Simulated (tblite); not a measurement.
Species: C₄H₅NO (charge -1 and doublet state).
Cartesian coordinates in Å at the GFN2-xTB level; atoms count from 1:
```xyz
11
C4H5NO angstrom
C      1.3861    0.0043   -0.1657
C      0.1817   -0.5979    0.5362
O      0.2320   -1.0023    1.7474
C     -1.1335   -0.4011   -0.1897
C     -1.3982    1.0159   -0.0728
N     -1.3485    2.1712    0.1110
H      1.3419    1.1000   -0.1899
H      2.2947   -0.2871    0.3604
H      1.4490   -0.3465   -1.2039
H     -1.9279   -0.9767    0.2961
H     -1.0718   -0.6773   -1.2552
```

Computed with GFN2-xTB (tblite): harmonic, unscaled wavenumbers at the GFN2-xTB geometry, gas phase. Errors from tens to a few hundred cm⁻¹ against measured bands are possible. One conformer, not necessarily the lowest. Open shells enter through the occupations alone, without spin polarisation, and single modes of such species can be off by tens of per cent.

Harmonic wavenumbers (cm⁻¹): 80.9, 121.9, 145.7, 290.8, 333.4, 348.8, 364.0, 464.7, 791.4, 893.8, 934.7, 982.3, 1008.0, 1101.0, 1153.1, 1209.9, 1370.0, 1412.9, 1487.4, 1496.9, 1524.0, 2216.3, 2776.9, 2853.5, 2888.5, 2920.0, 3005.7.

A = 6007, B = 2674, C = 2364 MHz; mass 83.037 u (most abundant isotopes); point group C1, symmetry number 1; spin multiplicity 2.

Problem. What is the zero-point energy?

Solution. ½Σν̃ = 17088 cm⁻¹ = 204.42 kJ/mol.

Problem. Give the ideal-gas entropy at 273.15 K and 1 bar in the rigid-rotor, harmonic-oscillator model (classical rotation).

Solution. Translation 162.15, rotation 109.95, vibration 62.18, spin (R ln 2) 5.76: S = 340.0 J/(mol K).

Problem. And Cp and H(273.15 K) − H(0)?

Solution. Cp = 99.64 J/(mol K), of which vibrations give 66.38 (their classical limit is 27 R = 224.5); H(273.15 K) − H(0) = 18.49 kJ/mol without the zero-point energy, 9.40 from vibrations.

Problem. Blend soft modes into free rotors: weight 1/[1 + (100 cm⁻¹/ν̃)⁴] for the oscillator and the rest for a rotor with moment μB/(μ + B), μ = h/(8π²ν), B = 10⁻⁴⁴ kg m². What vibrational entropy results?

Solution. 59.58 J/(mol K) in place of 62.18, which changes −T·S at 273.15 K by +0.71 kJ/mol.

Problem. Which modes carry the vibrational entropy at 273.15 K?

Solution. 80.9 cm⁻¹: 15.47; 121.9 cm⁻¹: 12.14; 145.7 cm⁻¹: 10.72; 290.8 cm⁻¹: 5.54; 333.4 cm⁻¹: 4.62; 348.8 cm⁻¹: 4.34 J/(mol K); the other 21 give 9.35 together.

Hindered rotation and anharmonicity are outside this model. Other conformers, if any are populated, would add a mixing term that is left out. The structure is chiral; the term R ln 2 for an equal mix with its mirror image is left out.

Time and hardware: the GFN2-xTB harmonic vibrations run behind this (11 atoms in its input) took 0.17 s of wall time on one thread of Arm Neoverse V2, with a peak memory of 0.18 GiB. The host was shared with other jobs, which can slow a run.
